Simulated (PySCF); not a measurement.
An unknown gives this computed stick spectrum. Theory: PySCF, TDDFT PBE0/def2-SVPD, vertical, gas phase, core orbitals frozen in the response. Geometries: GFN2-xTB, one conformer each.

```csv
state,E (eV),f,"main configurations (H = HOMO, L = LUMO)"
S1,5.45,0.042,H→L (95%)
S2,6.04,0.0011,"H→L+1 (79%), H→L+3 (14%)"
S3,6.43,0.0075,"H→L+2 (53%), H→L+3 (39%)"
S4,6.63,0.0084,"H→L+2 (40%), H→L+3 (38%), H→L+1 (14%)"
S5,6.89,0.0094,H→L+4 (91%)
S6,7.08,0.102,"H-1→L+1 (55%), H-1→L (38%)"
```

Orbital energies (eV): HOMO-3 -10.00, HOMO-2 -9.77, HOMO-1 -7.33, HOMO -6.23, LUMO 0.41, LUMO+1 0.94, LUMO+2 1.29.

Task: Which candidate is it? All have the formula C5H11N.
A. `C=CCCCN`
B. `C/C=C/CNC`
C. `C1[C@@H](CN)[C@@H]1C`

Result: B. Its S1, at 5.45 eV, is the lowest among the candidates; the nearest of the others has S1 at 6.22 eV. S1 is HOMO→LUMO (95%). Löwdin shares by element: HOMO nitrogen 56%, carbon 23% or more (atoms not listed hold the other 21%); LUMO carbon 68% or more (atoms not listed hold the other 32%). At the same level the other candidates give, for their lowest levels:
- `C[C@@H]1C[C@H]1CN`: 6.30 eV (f 0.010); 7.05 eV (f 0.030); 7.20 eV (f 0.003); 7.34 eV (f 0.014); 7.67 eV (f 0.015); T1 6.00 eV; HOMO -6.81, LUMO 0.86 eV
- `C=CCCCN`: 6.22 eV (f 0.066); 6.45 eV (f 0.050); 7.03 eV (f 0.013); 7.12 eV (f 0.006); 7.14 eV (f 0.034); T1 4.46 eV; HOMO -6.80, LUMO 0.36 eV

Shape of the structure used: `[CH3:1]/[CH:2]=[CH:3]/[CH2:4][NH:5][CH3:6]`: C2–C3–C4–N5 112°, C3–C4–N5–C6 68°.
Triplets come from the Tamm–Dancoff approximation.

Without π bonds the low states may be Rydberg-like; a valence basis with one diffuse set may place them up to an eV too high.

Time and hardware: 3 timed runs behind this (TDDFT PBE0/def2-SVPD; inputs of 17 atoms) took 26 to 43 s of wall time each, on one thread of Arm Neoverse V1 or Intel Xeon Platinum 8488C (where recorded). Some hosts were shared with other jobs, which can slow a run.
